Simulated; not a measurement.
# Molecular dynamics, step by step

C2H6F2 (SMILES CF.CF), closed shell, PBE0-D4/def2-SVP. Settings (timestep in fs, temperature in K; T counts 24 degrees of freedom):

```yaml
hamiltonian: {xc: pbe0, dispersion: d4}
md: {n_steps: 30, timestep: 0.75, temperature: 700, ensemble: nve, seed: 936, initial_velocities: maxwell_boltzmann}
```

Start (the SMILES describes the start alone):

```
10
angstrom
C -0.0030 0.0688 -1.9218
F 1.1213 0.5172 -1.2534
H -0.4049 0.8882 -2.5213
H -0.7401 -0.2605 -1.1882
H 0.2827 -0.7617 -2.5707
C 0.0032 -0.0692 1.9217
F -1.1255 -0.5069 1.2538
H 0.7368 0.2686 1.1885
H 0.4071 -0.8973 2.5079
H -0.2775 0.7529 2.5834
```

| step | time (fs) | potential energy less the start (meV) | kinetic energy (meV) | T (K) |
| --- | --- | --- | --- | --- |
| 0 | 0.00 | 0.0 | 723.9 | 700 |
| 2 | 1.50 | 164.6 | 565.9 | 547 |
| 4 | 3.00 | 412.3 | 323.3 | 313 |
| 6 | 4.50 | 439.5 | 294.1 | 284 |
| 8 | 6.00 | 364.0 | 363.5 | 352 |
| 10 | 7.50 | 468.5 | 263.8 | 255 |
| 12 | 9.00 | 464.6 | 271.8 | 263 |
| 14 | 10.50 | 199.5 | 525.8 | 509 |
| 16 | 12.00 | 196.0 | 533.3 | 516 |
| 18 | 13.50 | 331.0 | 403.1 | 390 |
| 20 | 15.00 | 326.5 | 407.1 | 394 |
| 22 | 16.50 | 216.3 | 511.7 | 495 |
| 24 | 18.00 | 289.8 | 438.4 | 424 |
| 26 | 19.50 | 462.5 | 274.6 | 266 |
| 28 | 21.00 | 351.2 | 377.1 | 365 |
| 30 | 22.50 | 327.5 | 401.4 | 388 |

Step 6, positions (Å) and forces (eV/Å):

```
atom       x       y       z      Fx      Fy      Fz
  C1  -0.019   0.066  -1.972   0.484   0.120   1.832
  F2   1.130   0.520  -1.246  -1.089   0.172  -1.197
  H3  -0.517   0.879  -2.622   0.941  -0.998   0.956
  H4  -0.684  -0.274  -1.108   0.190   0.275  -1.433
  H5   0.351  -0.807  -2.557  -0.528   0.435  -0.038
  C6  -0.001  -0.086   1.938  -0.394  -0.903   1.182
  F7  -1.110  -0.489   1.263  -0.730  -0.495  -0.903
  H8   0.692   0.369   1.200   0.269  -0.469   0.487
  H9   0.347  -1.030   2.551   0.091   1.924  -1.098
 H10  -0.399   0.689   2.625   0.766  -0.061   0.212
```

Step 22, positions (Å) and forces (eV/Å):

| atom | x | y | z | Fx | Fy | Fz |
| --- | --- | --- | --- | --- | --- | --- |
| C1 | 0.033 | 0.043 | -1.976 | -1.093 | -0.303 | -1.180 |
| F2 | 1.095 | 0.532 | -1.284 | -0.059 | -0.318 | 0.176 |
| H3 | -0.384 | 0.852 | -2.630 | 0.211 | -0.315 | 0.345 |
| H4 | -0.809 | -0.323 | -1.332 | 0.782 | 0.311 | 0.057 |
| H5 | 0.305 | -0.806 | -2.674 | 0.173 | 0.629 | 0.706 |
| C6 | -0.038 | -0.110 | 2.025 | 2.111 | -0.116 | 0.394 |
| F7 | -1.105 | -0.462 | 1.246 | 0.355 | 0.257 | 0.553 |
| H8 | 0.789 | 0.372 | 1.424 | -1.038 | -0.018 | 0.070 |
| H9 | 0.522 | -1.000 | 2.448 | -0.987 | 0.276 | -0.293 |
| H10 | -0.261 | 0.556 | 2.906 | -0.454 | -0.403 | -0.829 |

Step 24, positions (Å) and forces (eV/Å):

```json
{"atom": "C1", "x": "0.039", "y": "0.039", "z": "-1.973", "Fx": "0.085", "Fy": "-0.561", "Fz": "-1.567"}
{"atom": "F2", "x": "1.087", "y": "0.533", "z": "-1.292", "Fx": "0.640", "Fy": "-0.248", "Fz": "0.860"}
{"atom": "H3", "x": "-0.322", "y": "0.839", "z": "-2.591", "Fx": "-0.616", "Fy": "0.748", "Fz": "-0.751"}
{"atom": "H4", "x": "-0.789", "y": "-0.309", "z": "-1.380", "Fx": "-0.355", "Fy": "-0.220", "Fz": "1.083"}
{"atom": "H5", "x": "0.312", "y": "-0.789", "z": "-2.675", "Fx": "0.257", "Fy": "0.281", "Fz": "0.490"}
{"atom": "C6", "x": "-0.033", "y": "-0.115", "z": "2.042", "Fx": "0.621", "Fy": "1.718", "Fz": "-0.862"}
{"atom": "F7", "x": "-1.106", "y": "-0.459", "z": "1.243", "Fx": "0.560", "Fy": "0.344", "Fz": "0.788"}
{"atom": "H8", "x": "0.780", "y": "0.376", "z": "1.434", "Fx": "-0.963", "Fy": "0.082", "Fz": "0.112"}
{"atom": "H9", "x": "0.492", "y": "-0.959", "z": "2.405", "Fx": "0.220", "Fy": "-1.761", "Fz": "0.677"}
{"atom": "H10", "x": "-0.260", "y": "0.540", "z": "2.928", "Fx": "-0.448", "Fy": "-0.385", "Fz": "-0.830"}
```

Last step (30):

```
10
angstrom
C 0.0562 0.0255 -1.9794
F 1.0683 0.5340 -1.3090
H -0.2438 0.9085 -2.5976
H -0.8080 -0.3093 -1.3644
H 0.3752 -0.7511 -2.6557
C -0.0180 -0.1151 2.0772
F -1.1043 -0.4486 1.2391
H 0.6798 0.4210 1.4611
H 0.4639 -1.0971 2.3838
H -0.3177 0.4665 2.9317
```

The run took about 24 s on 4 CPU threads of an Arm Neoverse V1 (shared host).
